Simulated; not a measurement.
The gradient vanishes at this geometry of H2Si (point group C2v).

```xyz
3

Si     0.0040     0.7019     0.0247
H     -1.0960    -0.3449    -0.0075
H      1.0920    -0.3570    -0.0173
```
Charge 0, spin multiplicity 1.

Is this stationary point a minimum or a saddle point for frozen-core CCSD(T)/def2-TZVP, unrestricted as run? Give the evidence from the Hessian.

Minimum. Vibrational wavenumbers (cm⁻¹): 1034, 2079, 2082. No other multiplicity that converged ends lower. With <S²> = 0.43 for the reference, this M_S = 0 solution mixes singlet and triplet and is not a pure singlet. The T1 diagnostic is 0.113, a warning sign for a single-reference method.
